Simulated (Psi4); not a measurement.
# C3H4N2 (imidazole) at SVWN5/def2-SVP

Aim: the energy change on altering one bond length of C3H4N2 (imidazole) at SVWN5/def2-SVP, from 2 runs. 

The results are computed with Psi4 1.11.

**1. Starting point**

C3H4N2: 9 atoms, total charge 0, spin state singlet. As SMILES, `c1c[nH]cn1`. The shape is that of a PBE0-D4/def2-TZVP optimisation.

Bond lengths: C1–C2 1.365 Å, C2–N3 1.369 Å, N3–C4 1.355 Å, C1–N5 1.368 Å, C4–N5 1.307 Å, C1–H6 1.079 Å, C2–H7 1.077 Å, N3–H8 1.004 Å, C4–H9 1.080 Å. Some angles: C1–C2–N3 105.1°, C2–C1–N5 110.6°, C2–N3–C4 107.4°, N3–C4–N5 111.6°, C1–N5–C4 105.4°, C1–C2–H7 132.5°, N3–C2–H7 122.4°, C2–C1–H6 127.8°, N5–C1–H6 121.6°, C2–N3–H8 126.2°.

**2. Energy and gradient at SVWN5/def2-SVP**

File c3h4n2.py:

```python
import psi4

psi4.set_memory('2200 MB')
psi4.set_num_threads(1)
psi4.set_output_file('output.dat', False)

molecule = psi4.geometry("""
C      0.001410     1.139060    -0.466270
C      0.708380    -0.004470    -0.704160
N      0.203350    -0.924240     0.174540
C     -0.767960    -0.307830     0.891010
N     -0.915140     0.938890     0.528890
H      0.102920     2.094350    -0.957320
H      1.499340    -0.241150    -1.395890
H      0.499250    -1.879370     0.269450
H     -1.331530    -0.815240     1.659740
symmetry c1
no_reorient
no_com
""")

options = {'basis': 'def2-SVP', 'reference': 'rks', 'puream': True, 'e_convergence': 1e-09, 'd_convergence': 1e-08, 'scf_type': 'pk', 'dft_radial_points': 99, 'dft_spherical_points': 590}
psi4.set_options(options)

result, w = psi4.gradient("scf", dft_functional={"name": "SVWN5", "x_functionals": {"LDA_X": {}}, "c_functionals": {"LDA_C_VWN": {}}}, return_wfn=True)
psi4.oeprop(w, "MULLIKEN_CHARGES", "LOWDIN_CHARGES", "DIPOLE")
print('gradient / Eh bohr^-1')
print(result.np.round(6))
print(f'energy = {w.energy():.10f} Eh')
```

Launch:

```
$ python c3h4n2.py
```

output.dat:

```text
[...]
  Running in c1 symmetry.
[...]
  Nuclear repulsion =  164.120452134819942
[...]
  Multiplicity = 1
[...]
  Nalpha       = 18
  Nbeta        = 18
[...]
    Number of basis functions: 90
[...]
   @RKS iter   1:  -223.71727805703730    3.85320e-01   9.39188e-03 DIIS/ADIIS
[...]
   @RKS iter  13:  -224.11938620821030   -1.53477e-12   2.19472e-09 DIIS
[...]
    Orbital Energies [Eh]
    ---------------------
    Doubly Occupied:
       1A    -13.923657     2A    -13.835632     3A     -9.829224
       4A     -9.810638     5A     -9.790658     6A     -0.927291
       7A     -0.782691     8A     -0.665174     9A     -0.557239
      10A     -0.533143    11A     -0.506282    12A     -0.396842
      13A     -0.396418    14A     -0.391386    15A     -0.359217
      16A     -0.257304    17A     -0.216220    18A     -0.210632
[...]
  @RKS Final Energy:  -224.11938620821030
   => Energetics <=
    Nuclear Repulsion Energy =            164.1204521348199421
    One-Electron Energy =                -629.4650085986237400
    Two-Electron Energy =                 270.8293979838829273
    DFT Exchange-Correlation Energy =     -29.6042277282894446
    Empirical Dispersion Energy =           0.0000000000000000
    VV10 Nonlocal Energy =                  0.0000000000000000
    Total Energy =                       -224.1193862082103010
[...]
  -Total Gradient:
     Atom            X                  Y                   Z
    ------   -----------------  -----------------  -----------------
       1        0.009998624045     0.002599517531    -0.011026710278
       2        0.004273171297     0.006986260974    -0.007108704273
       3        0.001867167206    -0.013022711144     0.003453860473
       4       -0.004729412206    -0.004092770711     0.006383711133
       5       -0.001662963340    -0.005737863885     0.004000232004
       6       -0.001654920081    -0.013370905136     0.007105986215
       7       -0.010814533848     0.003162617206     0.009486769656
       8       -0.005190847768     0.015935408816    -0.001329967159
       9        0.007916678008     0.007539698027    -0.010967826339
[...]
 Multipole Moments:
 ------------------------------------------------------------------------------------
     Multipole            Electronic (a.u.)      Nuclear  (a.u.)        Total (a.u.)
 ------------------------------------------------------------------------------------
 L = 1.  Multiply by 2.5417464519 to convert [e a0] to [Debye]
 Dipole X            :          9.3324178           -8.6201180            0.7122998
 Dipole Y            :         -9.2585826            7.9778568           -1.2807258
 Dipole Z            :         -5.5228149            5.3355850           -0.1872298
 Magnitude           :                                                    1.4773912
[...]
  Mulliken Charges: (a.u.)
   Center  Symbol    Alpha    Beta     Spin     Total
       1     C     3.02803  3.02803  0.00000 -0.05605
       2     C     3.00702  3.00702  0.00000 -0.01404
       3     N     3.53960  3.53960  0.00000 -0.07919
       4     C     2.99086  2.99086  0.00000  0.01828
       5     N     3.56604  3.56604  0.00000 -0.13209
       6     H     0.48398  0.48398  0.00000  0.03204
       7     H     0.48203  0.48203  0.00000  0.03595
       8     H     0.42483  0.42483  0.00000  0.15034
       9     H     0.47761  0.47761  0.00000  0.04477
   Total alpha = 18.00000, Total beta = 18.00000, Total charge =  0.00000
[...]
```

Standard output:

```text
gradient / Eh bohr^-1
[[ 0.009999  0.0026   -0.011027]
 [ 0.004273  0.006986 -0.007109]
 [ 0.001867 -0.013023  0.003454]
 [-0.004729 -0.004093  0.006384]
 [-0.001663 -0.005738  0.004   ]
 [-0.001655 -0.013371  0.007106]
 [-0.010815  0.003163  0.009487]
 [-0.005191  0.015935 -0.00133 ]
 [ 0.007917  0.00754  -0.010968]]
energy = -224.1193862082 Eh
```

Run time: 12 s. Hardware: 1 thread of Intel Xeon 6975P-C (Granite Rapids), shared host; peak memory 0.65 GiB.

**3. The distorted shape: the energy at SVWN5/def2-SVP**

File input.inp:

```
memory 2200 MB

molecule system {
  0 1
  C
  C 1 1.365305
  N 2 1.368629 1 105.06607
  C 3 1.355261 2 107.35053 1 -0.00015
  N 4 1.306562 3 111.60521 2 -5e-05
  H 1 1.078895 2 127.84913 3 -179.99945
  H 2 1.4002 1 132.54739 6 -0.00104
  H 3 1.004409 4 126.41978 5 179.99949
  H 4 1.079825 5 125.93693 1 -179.99883
  symmetry c1
  no_reorient
  no_com
}

set basis def2-SVP
set puream true
set e_convergence 1e-09
set d_convergence 1e-08
set scf_type pk
set dft_radial_points 99
set dft_spherical_points 590

E, wfn = energy('scf', dft_functional={"name": "SVWN5", "x_functionals": {"LDA_X": {}}, "c_functionals": {"LDA_C_VWN": {}}}, return_wfn=True)
oeprop(wfn, 'QUADRUPOLE', 'LOWDIN_CHARGES', 'DIPOLE')
```

Launch:

```
$ psi4 input.inp input.out -n 1
```

input.out:

```text
[...]
  Running in c1 symmetry.
[...]
  Nuclear repulsion =  162.854053867433606
[...]
  Multiplicity = 1
[...]
  Nalpha       = 18
  Nbeta        = 18
[...]
    Number of basis functions: 90
[...]
   @RKS iter   1:  -223.64019990733343    3.83973e-01   9.76635e-03 ADIIS/DIIS
[...]
   @RKS iter  13:  -224.08497863268943   -1.77920e-11   3.93690e-09 DIIS
[...]
    Orbital Energies [Eh]
    ---------------------
    Doubly Occupied:
       1A    -13.925943     2A    -13.838557     3A     -9.832884
       4A     -9.831051     5A     -9.792476     6A     -0.929757
       7A     -0.784300     8A     -0.661936     9A     -0.558727
      10A     -0.532299    11A     -0.491149    12A     -0.398507
      13A     -0.397889    14A     -0.361075    15A     -0.353795
      16A     -0.258876    17A     -0.218970    18A     -0.211004
[...]
  @RKS Final Energy:  -224.08497863268943
   => Energetics <=
    Nuclear Repulsion Energy =            162.8540538674336062
    One-Electron Energy =                -626.9463838470728660
    Two-Electron Energy =                 269.5207414172242011
    DFT Exchange-Correlation Energy =     -29.5133900702743688
    Empirical Dispersion Energy =           0.0000000000000000
    VV10 Nonlocal Energy =                  0.0000000000000000
    Total Energy =                       -224.0849786326894275
[...]
 Multipole Moments:
 ------------------------------------------------------------------------------------
     Multipole            Electronic (a.u.)      Nuclear  (a.u.)        Total (a.u.)
 ------------------------------------------------------------------------------------
 L = 1.  Multiply by 2.5417464519 to convert [e a0] to [Debye]
 Dipole X            :         -0.0000311            0.0000457            0.0000146
 Dipole Y            :         -0.8988196            0.7820705           -0.1167490
 Dipole Z            :         -0.6083526            2.0655048            1.4571522
 Magnitude           :                                                    1.4618218
 L = 2.  Multiply by 1.3450342976 to convert [e a0^2] to [Debye ang]
 Quadrupole XX       :        -23.5083449            0.0000000          -23.5083449
 Quadrupole XY       :         -0.0002899            0.0003176            0.0000277
[...]
```

Wall time 9.6 s (1 thread of Intel Xeon 6975P-C (Granite Rapids), shared host); peak memory 0.64 GiB.

**4. Outcome**

Level: SVWN5/def2-SVP.

```
                                                         quantity          value
                                        first shape: total energy  -224.11939 Eh
                                       first shape: dipole moment         3.76 D
                                         first shape: HOMO energy       -5.73 eV
                                         first shape: LUMO energy       -0.29 eV
                                       first shape: HOMO–LUMO gap        5.44 eV
                            first shape: largest force on an atom     0.865 eV/Å
                                    distorted shape: total energy  -224.08498 Eh
                                   distorted shape: dipole moment         3.72 D
                                     distorted shape: HOMO energy       -5.74 eV
                                     distorted shape: LUMO energy       -0.32 eV
                                   distorted shape: HOMO–LUMO gap        5.42 eV
energy change with the C2–H7 bond stretched from 1.077 to 1.400 Å       0.936 eV
```

In words: With the C2–H7 bond stretched from 1.077 to 1.400 Å the energy rises by 0.94 eV (90.3 kJ/mol). The first shape isn't relaxed at this level, so the change isn't measured from a minimum. The largest force (first shape) is 0.86 eV/Å: the shape isn't a stationary point for this species at this level.
